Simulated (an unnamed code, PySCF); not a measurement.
System: 5-methylhex-1-ene, C₇H₁₄, charge 0, multiplicity 1. SMILES: C=CCCC(C)C
Structure (B3LYP-D3(BJ)/def2-TZVP (unnamed code) minimum search):
```
C
H 1 1.0939
H 1 1.0965 2 106.18
C 1 1.5333 2 108.90 3 -117.16
H 4 1.0969 1 107.57 2 -66.42
C 4 1.5292 5 107.88 1 -118.98
H 6 1.0919 4 111.33 5 60.13
H 6 1.0919 7 107.99 4 122.43
H 6 1.0937 7 107.74 8 116.04
C 4 1.5294 5 107.97 1 121.56
H 10 1.0905 4 112.18 5 -57.37
H 10 1.0919 11 107.54 4 -122.15
H 10 1.0940 11 107.85 12 -115.86
C 1 1.5336 2 108.35 3 117.37
H 14 1.0940 1 109.61 2 66.09
H 14 1.0946 15 106.82 1 -118.35
C 14 1.4969 15 109.65 16 -117.83
C 17 1.3268 14 125.34 15 -3.89
H 18 1.0825 17 121.76 14 -179.36
H 18 1.0846 19 116.81 17 179.81
H 17 1.0879 18 118.93 19 -0.40
```

PBE beside other levels, property by property. Cores are frozen in the correlated levels unless marked. Open shells are spin-unrestricted. No spin-orbit coupling. No relativistic terms. CBS marks a two-point X^-3 extrapolation of the correlation energy; Hartree-Fock from the larger set. [CCSD(T)-MP2]/basis is that difference in the basis named. Rows marked 298 K are enthalpies with B3LYP-D3(BJ) harmonic zero-point and thermal terms. Enthalpies of formation rest on the atoms' values in the G2/97 table (older ones for B and Si), with no core term in the frozen-core levels. Frequencies are from the unnamed code or PySCF. The coupled-cluster column (unnamed code) is a level with limits of its own: (a) RI-MP2/CBS(aug-cc-pVTZ,aug-cc-pVQZ)+[CCSD(T)-MP2]/aug-cc-pVTZ; (b) RI-MP2/CBS(cc-pVTZ,cc-pVQZ)+[CCSD(T)-MP2]/cc-pVTZ.

```json
[
 {"property": "C-H bond dissociation enthalpy, 298 K, to C=CCC[C](C)C + H atom (kcal/mol)", "r2SCAN-D4/def2-TZVPD (unnamed code + dftd4)": "89.1", "B2PLYP/def2-TZVPD (unnamed code)": "92.9", "RI-MP2/CBS(cc-pVTZ,cc-pVQZ) (unnamed code)": "97.8", "coupled cluster": "97.4 (b)", "measured": "-"},
 {"property": "C-H bond dissociation enthalpy, 298 K, to [CH2]C(C)CCC=C + H atom (kcal/mol)", "r2SCAN-D4/def2-TZVPD (unnamed code + dftd4)": "96.1", "B2PLYP/def2-TZVPD (unnamed code)": "99.1", "RI-MP2/CBS(cc-pVTZ,cc-pVQZ) (unnamed code)": "102.2", "coupled cluster": "102.3 (b)", "measured": "-"},
 {"property": "C-H bond dissociation enthalpy, 298 K, to C=CC[CH]C(C)C + H atom (kcal/mol)", "r2SCAN-D4/def2-TZVPD (unnamed code + dftd4)": "92.9", "B2PLYP/def2-TZVPD (unnamed code)": "96.5", "RI-MP2/CBS(cc-pVTZ,cc-pVQZ) (unnamed code)": "100.3", "coupled cluster": "100.1 (b)", "measured": "-"},
 {"property": "C-C bond dissociation enthalpy, 298 K, to [CH3] (CH3) + C=CCC[CH]C (kcal/mol)", "r2SCAN-D4/def2-TZVPD (unnamed code + dftd4)": "78.3", "B2PLYP/def2-TZVPD (unnamed code)": "82.9", "RI-MP2/CBS(cc-pVTZ,cc-pVQZ) (unnamed code)": "94.0", "coupled cluster": "88.8 (b)", "measured": "-"},
 {"property": "enthalpy of formation at 298 K by atomisation (kcal/mol)", "r2SCAN-D4/def2-TZVPD (unnamed code + dftd4)": "-15.5", "B2PLYP/def2-TZVPD (unnamed code)": "12.0", "RI-MP2/CBS(cc-pVTZ,cc-pVQZ) (unnamed code)": "-32.4", "coupled cluster": "-13.4 (a)", "measured": "-15.7"}
]
```

Measured values: CRC Handbook, as tabulated in the package chemicals; they hold spin-orbit effects, and any other conformers, which all levels lack, and core correlation, which the frozen-core levels lack. This is an older compilation, not checked against later work.

What does PBE/def2-TZVPD (unnamed code) give for each property, and on which side of the measured value, or else of coupled cluster, does it fall?


- C-H bond dissociation enthalpy, 298 K, to C=CCC[C](C)C + H atom: PBE lies 7.9 kcal/mol below coupled cluster; PBE gives 89.5 kcal/mol.
- C-H bond dissociation enthalpy, 298 K, to [CH2]C(C)CCC=C + H atom: PBE lies 4.9 kcal/mol below coupled cluster; PBE gives 97.4 kcal/mol.
- C-H bond dissociation enthalpy, 298 K, to C=CC[CH]C(C)C + H atom: PBE lies 6.3 kcal/mol below coupled cluster; PBE gives 93.8 kcal/mol.
- C-C bond dissociation enthalpy, 298 K, to [CH3] (CH3) + C=CCC[CH]C: PBE lies 5.9 kcal/mol below coupled cluster; PBE gives 82.9 kcal/mol.
- enthalpy of formation at 298 K by atomisation: PBE lies 24.4 kcal/mol below the measured value; PBE gives -40.1 kcal/mol.
